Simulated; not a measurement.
**Molecular dynamics of CH4BCl**

Input file:

```yaml
crystal:
  periodic: [false, false, false]
  atoms:
    - { symbol: B, position_ang: [-0.029835, 0.022338, 0.021707] }
    - { symbol: C, position_ang: [-0.040649, -0.008355, 1.57798] }
    - { symbol: H, position_ang: [-1.027221, -0.171387, 2.034413] }
    - { symbol: H, position_ang: [0.656428, -0.791618, 1.930281] }
    - { symbol: H, position_ang: [0.381908, 0.940493, 1.959051] }
    - { symbol: H, position_ang: [0.982385, 0.184583, -0.61167] }
    - { symbol: Cl, position_ang: [-1.503315, -0.176054, -0.925263] }
basis:
  gaussian: { orbitals: def2-SVP }
hamiltonian:
  xc: b3lyp
  dispersion: d4
md:
  timestep: 0.5
  n_steps: 166
  ensemble: nve_milne
  temperature: 1000.0
  initial_velocities: maxwell_boltzmann
  seed: 718664
```

Run as:

```bash
$ dft run input.yaml --threads 2 --pin off --max-ram 3072MiB --backend cpu --events-out ev --progress --plain --runs-dir out
```

It starts from a relaxed structure.

Output, in part (step lines, the closing report, with atoms numbered from 0):

```
md step     0: t =     0.00 fs  T =  1000.0 K  F+E_penalty+E_count = -14297.79297563 eV  E_kin = 0.646300 eV  conserved = -14297.14667563 eV  (24 SCF iters)
[... lines left out ...]
Total energy: -14297.54265791 eV, -525.4250014556 hartree
Atom 0 at    -0.005412     0.095130     0.003140 Å, force     0.144689     0.926193    -1.396044 eV/Å
Atom 1 at    -0.101306    -0.014345     1.517482 Å, force     3.481278    -0.654550     0.776636 eV/Å
Atom 2 at    -1.069281     0.162935     1.906161 Å, force    -1.315304     0.180357     0.647655 eV/Å
Atom 3 at     0.174844    -1.125667     1.670638 Å, force    -0.319501     1.157144     0.174746 eV/Å
Atom 4 at     0.717807     0.607332     2.049323 Å, force    -1.201966    -0.927656    -0.534238 eV/Å
Atom 5 at     0.912001     0.452749    -0.751223 Å, force    -0.221035    -0.428374     0.858773 eV/Å
Atom 6 at    -1.482871    -0.194381    -0.886673 Å, force    -0.568161    -0.253113    -0.527527 eV/Å
Dipole moment:     0.114294    -0.032997     0.235812 e Å
```

The steps, from the saved trajectory:

```csv
time (fs),T (K),potential energy less start (eV),conserved less start (meV/atom)
0,1000,0.000,0.00
2.5,500,0.323,-0.01
5,484,0.333,-0.01
7.5,262,0.477,-0.01
10,420,0.375,-0.02
12.5,714,0.185,-0.01
15,555,0.288,-0.02
17.5,595,0.262,-0.02
20,273,0.470,-0.03
22.5,388,0.395,-0.01
25,492,0.328,-0.01
27.5,658,0.221,-0.01
30,534,0.301,-0.02
32.5,518,0.311,-0.01
35,263,0.476,-0.01
37.5,513,0.315,-0.02
40,487,0.331,-0.02
42.5,697,0.196,-0.03
45,531,0.303,-0.01
47.5,349,0.421,-0.01
50,538,0.299,-0.01
52.5,449,0.356,-0.03
55,723,0.179,-0.01
57.5,647,0.228,-0.02
60,455,0.352,-0.02
62.5,380,0.400,-0.03
65,438,0.363,-0.01
67.5,346,0.422,-0.02
70,750,0.162,-0.01
72.5,385,0.397,-0.02
75,514,0.314,-0.02
77.5,462,0.347,-0.02
80,257,0.480,-0.03
82.5,653,0.224,-0.01
```

The run went to its last step. The conserved energy stayed within 0.082 meV per atom of its start (net change -0.028 meV per atom), so the integration is sound. Over the second half the temperature averaged 0.50 of the 1000 K drawn at the start: a run that starts near a minimum puts about half its kinetic energy into the potential. A run of 0.083 ps of so small a system gives no equilibrium averages.

The same pairs are bonded in the first frame and the last. Pairs count as bonded within 1.25 times the sum of covalent radii (0.12 Å more for H–H).

Last frame:

```xyz
7
Properties=species:S:1:pos:R:3
B -0.005 0.095 0.003
C -0.101 -0.014 1.518
H -1.069 0.163 1.906
H 0.175 -1.126 1.671
H 0.718 0.607 2.049
H 0.912 0.453 -0.751
Cl -1.483 -0.194 -0.887
```

The run took 2.5 min on 2 threads of Arm Neoverse V1, with other jobs on the host, peak memory 0.12 GiB.
